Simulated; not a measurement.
Cost and result for the atomization energy of `C=C1CC1F` (10 atoms, 10 bonds).

Z-matrix (Å, degrees):
```
C
C 1 1.468
C 1 1.511 2 58.3
H 1 1.086 2 116.7 3 -106.0
H 1 1.086 2 120.8 3 106.1
C 2 1.314 1 149.0 3 174.9
F 3 1.365 1 118.3 2 -109.1
H 3 1.086 1 119.0 2 110.4
H 6 1.085 2 121.0 1 -173.9
H 6 1.085 2 121.4 1 5.5
```

Total charge 0; spin multiplicity 1. All single points use the PBE0-D4/def2-TZVP geometry. Program: an electronic-structure code. All runs use 2 threads of an Intel Xeon Platinum 8259CL on a shared host. Times are those of one run each, without the atoms' runs, and a repeat can differ threefold. Electronic energies, without spin–orbit coupling; frozen cores. CCSD(T)/CBS adds CCSD(T) − MP2 in def2-TZVPP to the MP2 limit, and its time is that of the two runs behind it. T1 = 0.011. B3LYP takes the VWN-RPA correlation (the form of Gaussian; ORCA's B3LYP/G).

CCSD(T)/CBS is a level of theory with its own doubt, some kJ/mol a heavy atom from the limit and from the frozen cores, so smaller differences don't rank the functionals.

```tsv
level	functions	wall time	atomization (kJ/mol)	difference from CCSD(T)/CBS	per bond
PBE0-D4/def2-TZVPP	225	3.8 s	4236.4	71.2	7.1
PBE-D4/def2-TZVPP (with forces)	225	4.1 s	4332.3	167.1	16.7
BHLYP-D4/def2-TZVPP	225	4.6 s	4035.2	-130.0	-13.0
r2SCANh-D4/def2-TZVPP	225	6 s	4174.9	9.7	1.0
B3LYP-D4/def2-TZVPP (with forces)	225	7 s	4181.3	16.1	1.6
CCSD(T)/def2-SVP	95	8 s	4007.9	-157.3	-15.7
B2PLYP/def2-TZVPP	225	9.5 s	4142.2	-23.0	-2.3
B97M-V/def2-TZVPP	225	11 s	4194.9	29.7	3.0
PBE-QIDH/def2-TZVPP	225	11 s	4181.6	16.4	1.6
ωB97X-V/def2-TZVPP	225	12 s	4186.0	20.8	2.1
MP2/def2-QZVPP	435	38 s	4221.3	56.1	5.6
CCSD(T)/def2-TZVPP	225	2 min	4065.6	-99.6	-10.0
CCSD(T)/CBS(def2)	–	2.6 min	4165.2	0.0	0.0
```

From BLYP to BHLYP (50 % exact exchange), in def2-TZVPP and without D4, the atomization energy moves by −134.2 kJ/mol: exact exchange takes away binding that semilocal exchange gives to molecules. The D4 term adds +25.4 kJ/mol with B3LYP and +13.2 kJ/mol with PBE0; it sums over pairs of atoms, weighted by their polarisabilities, and B3LYP, whose exchange is more repulsive, gets the larger term. In def2-TZVPP, CCSD(T) changes the Hartree–Fock value by +1030.7 kJ/mol (the triples alone add +70.5 kJ/mol) and MP2 changes it by +1127.9 kJ/mol; breaking electron pairs costs correlation energy, which Hartree–Fock lacks.
